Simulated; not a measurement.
Input (FCI/STO-3G):

Input:
```yaml
crystal:
  periodic: [false, false, false]
  atoms:
    - {symbol: Cl, position_ang: [-0.00000000, -0.00000000, -0.07122178]}
    - {symbol: H, position_ang: [0.00000000, 0.00000000, 1.21077034]}
basis:
  gaussian:
    orbitals: STO-3G
magnetization: {spin_polarized: false}
correlation: {method: fci, electrons: outside_noble_gas}
```

Output:

```
Functional definition: HF
integrals: 0.00 GiB planned
144 factors; integrals over basis functions are off by at most 2.5e-8 eV
mean field: 0.04 GiB planned
mean field evaluation 1: about -12384.2450 eV, gradient 1.1e1 eV
mean field evaluation 2: about -12384.2464 eV, gradient 1.1e1 eV
mean field evaluation 4: about -12384.8609 eV, gradient 3.8e-2 eV
mean field evaluation 8: about -12384.8606 eV, gradient 4.4e-6 eV
mean field -12384.86064644 eV, -455.1352339966 hartree, gradient 4.4e-6 eV, S^2 0.000000; 0 other end points of the search recorded, 0 dependent functions left out
5 core orbitals not correlated
reference -12384.86064644 eV, -455.1352339966 hartree; 4, 4 occupied and 1, 1 virtual orbitals, 144 factors
configuration interaction: 0.00 GiB planned
state -12385.38531838 eV, -455.1545153347 hartree
Total energy: -12385.38531838 eV, -455.1545153347 hartree
```
